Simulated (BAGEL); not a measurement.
# BPH3Cl (SMILES PBCl) at 3 levels

Aim: a comparison of 3 runs (HF/6-31G*, B3LYP/6-31G*, RI-MP2/def2-SVPD) of BPH3Cl. 

The calculation is run with BAGEL 1.2.2.

2 further runs of the same task are left out: 2 set aside as unsound or not needed.

## Step 1: The system as given

BPH3Cl: 6 atoms, total charge 0, spin state singlet. SMILES: `PBCl`. Geometry: relaxed at GFN2-xTB. This is one conformer, not always the lowest.

Bond lengths: P1–B2 1.884 Å, B2–Cl3 1.695 Å, P1–H4 1.380 Å, P1–H5 1.379 Å, B2–H6 1.173 Å. Angles: P1–B2–Cl3 120.0°, P1–B2–H6 120.9°, Cl3–B2–H6 118.6°, B2–P1–H4 100.2°, B2–P1–H5 98.8°, H4–P1–H5 96.0°.

## Step 2: A single-point energy at HF/6-31G(d) (spherical functions) (run 1)

Contents of calc.json:

```json
{ "bagel": [

{
  "title": "molecule",
  "basis": "6-31gs.json",
  "df_basis": "qzvpp-jkfit",
  "angstrom": true,
  "geometry": [
    { "atom": "P", "xyz": [      -0.377850,       0.516840,      -0.948490 ] },
    { "atom": "B", "xyz": [       0.665420,      -0.279920,       0.403140 ] },
    { "atom": "Cl", "xyz": [       0.669800,      -1.964800,       0.589550 ] },
    { "atom": "H", "xyz": [      -1.530850,      -0.233270,      -0.840970 ] },
    { "atom": "H", "xyz": [      -0.846400,       1.603250,      -0.239160 ] },
    { "atom": "H", "xyz": [       1.419880,       0.357890,       1.035930 ] }
  ]
},

{ "title": "hf", "df": false },

{ "title": "print", "file": "orbitals.molden", "orbitals": true }

]}
```

The basis set 6-31G* is read from a file made from the Basis Set Exchange's data (not shown).

On the command line:

```sh
$ BAGEL_NUM_THREADS=1 BAGEL calc.json > calc.out
```

The program printed:

```text
* using 1 threads per process

  ===============================================================
  ===============================================================

  *** Geometry ***

  { "atom" : "P", "xyz" : [     -0.714033,      0.976686,     -1.792386 ] },
  { "atom" : "B", "xyz" : [      1.257462,     -0.528972,      0.761824 ] },
  { "atom" : "Cl", "xyz" : [      1.265739,     -3.712934,      1.114088 ] },
  { "atom" : "H", "xyz" : [     -2.892887,     -0.440816,     -1.589203 ] },
  { "atom" : "H", "xyz" : [     -1.599464,      3.029703,     -0.451947 ] },
  { "atom" : "H", "xyz" : [      2.683184,      0.676314,      1.957624 ] },

  Number of auxiliary basis functions:      385

  Since a DF basis is specified, we compute 2- and 3-index integrals:
    o Being stored without compression. Storage requirement is 0.010 GB

  Number of basis functions:       56
  Number of electrons      :       40

    * METHOD: MOLECULE                             0.13

  *** RHF ***

  === Nuclear Repulsion ===
   119.2759256126

      * DIIS with orbital gradients will be used.

  === RHF iteration (6-31gs.json) ===
      0       -821.55643295          0.03213216           0.32
      1       -826.41326742          0.02233643           0.32
      2       -826.62824438          0.00552348           0.30
      3       -826.65152141          0.00163262           0.30
      4       -826.65317652          0.00053798           0.29
      5       -826.65343344          0.00018031           0.30
      6       -826.65345633          0.00004980           0.29
      7       -826.65345837          0.00001631           0.28
      8       -826.65345860          0.00000576           0.28
      9       -826.65345863          0.00000217           0.27
     10       -826.65345864          0.00000066           0.27
     11       -826.65345864          0.00000021           0.26
     12       -826.65345864          0.00000009           0.26
     13       -826.65345864          0.00000002           0.25
     14       -826.65345864          0.00000001           0.25
    * SCF iteration converged.

    * Permanent dipole moment:
           (    0.197676,    -0.321052,    -0.244280) a.u.

    * METHOD: HF                                   4.49

    * METHOD: PRINT                                0.01

  ===============================================================
```

It took 4.8 s on 1 thread of Arm Neoverse V1, shared host; peak memory 0.081 GiB.

## Step 3: Energy and forces at B3LYP/6-31G(d) (density fitting with qzvpp-jkfit, Cartesian functions) (run 2)

Contents of dft.json:

```json
{ "bagel": [

{
  "title": "molecule",
  "basis": "6-31gs.json",
  "df_basis": "qzvpp-jkfit",
  "angstrom": "true",
  "cartesian": "true",
  "geometry": [
    { "atom": "P", "xyz": [      -0.377850,       0.516840,      -0.948490 ] },
    { "atom": "B", "xyz": [       0.665420,      -0.279920,       0.403140 ] },
    { "atom": "Cl", "xyz": [       0.669800,      -1.964800,       0.589550 ] },
    { "atom": "H", "xyz": [      -1.530850,      -0.233270,      -0.840970 ] },
    { "atom": "H", "xyz": [      -0.846400,       1.603250,      -0.239160 ] },
    { "atom": "H", "xyz": [       1.419880,       0.357890,       1.035930 ] }
  ]
},

{
  "title": "force",
  "method": [
    {
      "title": "ks",
      "xc_func": "b3lyp"
    }
  ]
}

]}
```

The basis set 6-31G* is read from a file made from the Basis Set Exchange's data (not shown).

On the command line:

```sh
$ BAGEL_NUM_THREADS=1 BAGEL dft.json > dft.out
```

The program printed:

```text
* using 1 threads per process

  ===============================================================
  ===============================================================

  Cartesian basis functions are used
  *** Geometry ***

  { "atom" : "P", "xyz" : [     -0.714033,      0.976686,     -1.792386 ] },
  { "atom" : "B", "xyz" : [      1.257462,     -0.528972,      0.761824 ] },
  { "atom" : "Cl", "xyz" : [      1.265739,     -3.712934,      1.114088 ] },
  { "atom" : "H", "xyz" : [     -2.892887,     -0.440816,     -1.589203 ] },
  { "atom" : "H", "xyz" : [     -1.599464,      3.029703,     -0.451947 ] },
  { "atom" : "H", "xyz" : [      2.683184,      0.676314,      1.957624 ] },

  Number of auxiliary basis functions:      459

[... 12 lines left out ...]
    * Removing 9835 points whose weight is below 1.00e-10
[... 13 lines left out ...]
    * SCF iteration converged.
[... 1 line left out ...]
    * Permanent dipole moment:
           (    0.255119,    -0.237360,    -0.192202) a.u.

  * Nuclear energy gradient

    o Atom   0
        x         -0.0127833619
        y         -0.0018267483
        z          0.0127836266
    o Atom   1
        x          0.0023035360
        y         -0.0229065211
        z          0.0057980190
    o Atom   2
        x         -0.0020619196
        y          0.0352513055
        z         -0.0060684687
    o Atom   3
        x          0.0140460657
        y          0.0112598530
        z          0.0006564773
    o Atom   4
        x          0.0042513572
        y         -0.0164925646
        z         -0.0078406911
    o Atom   5
        x         -0.0057596442
        y         -0.0052790338
        z         -0.0053212855
  * Gradient computed with                              2.43

    * METHOD: FORCE                                6.60

  ===============================================================
```

Wall time 6.9 s (1 thread of Arm Neoverse V1, shared host); peak memory 0.61 GiB.

## Step 4: Energy and forces at RI-MP2/def2-SVPD (density fitting with qzvpp-jkfit, cc-pv5z-ri for correlation) (run 3)

Contents of input.json:

```json
{ "bagel": [

{
  "title": "molecule",
  "basis": "def2-svpd.json",
  "df_basis": "qzvpp-jkfit",
  "angstrom": true,
  "geometry": [
    { "atom": "P", "xyz": [      -0.377850,       0.516840,      -0.948490 ] },
    { "atom": "B", "xyz": [       0.665420,      -0.279920,       0.403140 ] },
    { "atom": "Cl", "xyz": [       0.669800,      -1.964800,       0.589550 ] },
    { "atom": "H", "xyz": [      -1.530850,      -0.233270,      -0.840970 ] },
    { "atom": "H", "xyz": [      -0.846400,       1.603250,      -0.239160 ] },
    { "atom": "H", "xyz": [       1.419880,       0.357890,       1.035930 ] }
  ]
},

{
  "title": "force",
  "method": [
    {
      "title": "mp2",
      "ncore": 11,
      "aux_basis": "cc-pv5z-ri"
    }
  ]
}

]}
```

The basis set def2-SVPD is read from a file made from the Basis Set Exchange's data (not shown).

On the command line:

```sh
$ BAGEL_NUM_THREADS=1 BAGEL input.json > input.out
```

The program printed:

```text
* using 1 threads per process

  ===============================================================
  ===============================================================

  *** Geometry ***

  { "atom" : "P", "xyz" : [     -0.714033,      0.976686,     -1.792386 ] },
  { "atom" : "B", "xyz" : [      1.257462,     -0.528972,      0.761824 ] },
  { "atom" : "Cl", "xyz" : [      1.265739,     -3.712934,      1.114088 ] },
  { "atom" : "H", "xyz" : [     -2.892887,     -0.440816,     -1.589203 ] },
  { "atom" : "H", "xyz" : [     -1.599464,      3.029703,     -0.451947 ] },
  { "atom" : "H", "xyz" : [      2.683184,      0.676314,      1.957624 ] },

  Number of auxiliary basis functions:      385

[... 23 lines left out ...]
    * SCF iteration converged.
[... 1 line left out ...]
    * Permanent dipole moment:
[... 13 lines left out ...]
      MP2 correlation energy:   -0.3615915589
[... 1 line left out ...]
    * Permanent dipole moment: MP2 unrelaxed
[... 10 lines left out ...]
    * Permanent dipole moment: MP2 relaxed
           (    0.201610,    -0.218769,    -0.132593) a.u.

  * Nuclear energy gradient

    o Atom   0
        x         -0.0111867319
        y         -0.0012640725
        z          0.0119263773
    o Atom   1
        x          0.0046919677
        y         -0.0207083400
        z          0.0077886930
    o Atom   2
        x         -0.0013410798
        y          0.0341418838
        z         -0.0052163103
    o Atom   3
        x          0.0126284115
        y          0.0110560371
        z          0.0005096192
    o Atom   4
        x          0.0032867560
        y         -0.0155798927
        z         -0.0074321611
    o Atom   5
        x         -0.0080793236
        y         -0.0076456155
        z         -0.0075762181

    * METHOD: FORCE                                5.79

  ===============================================================
```

Run time: 6.3 s. Hardware: 1 thread of Arm Neoverse V1, shared host; peak memory 0.33 GiB.

## Step 5: All runs side by side

```csv
run,level,integral approximation,Cartesian functions,energy (Eh),dipole moment (D),wall time
1,HF/6-31G* (spherical functions),none,no,-826.653459,1.14,4.8 s
2,"B3LYP/6-31G* (density fitting with qzvpp-jkfit, Cartesian functions)",qzvpp-jkfit,yes,-828.227964,1.01,6.9 s
3,"RI-MP2/def2-SVPD (density fitting with qzvpp-jkfit, cc-pv5z-ri for correlation)",qzvpp-jkfit,no,-826.794943,0.83,6.3 s
```

## Step 6: What came out

| quantity | value |
| --- | --- |
| run 3: total energy | -826.79494 Eh |
| run 3: dipole moment (of the density that the program reports) | 0.83 D |
| run 3: correlation energy (11 core orbitals frozen) | -361.6 mEh |
| run 3: largest force on an atom | 1.777 eV/Å |

In words: The dipole moment (its size) runs from 0.83 D (RI-MP2/def2-SVPD) to 1.14 D (HF/6-31G*). The two ends differ in method and basis. All runs together took 18 s, the longest 6.9 s.
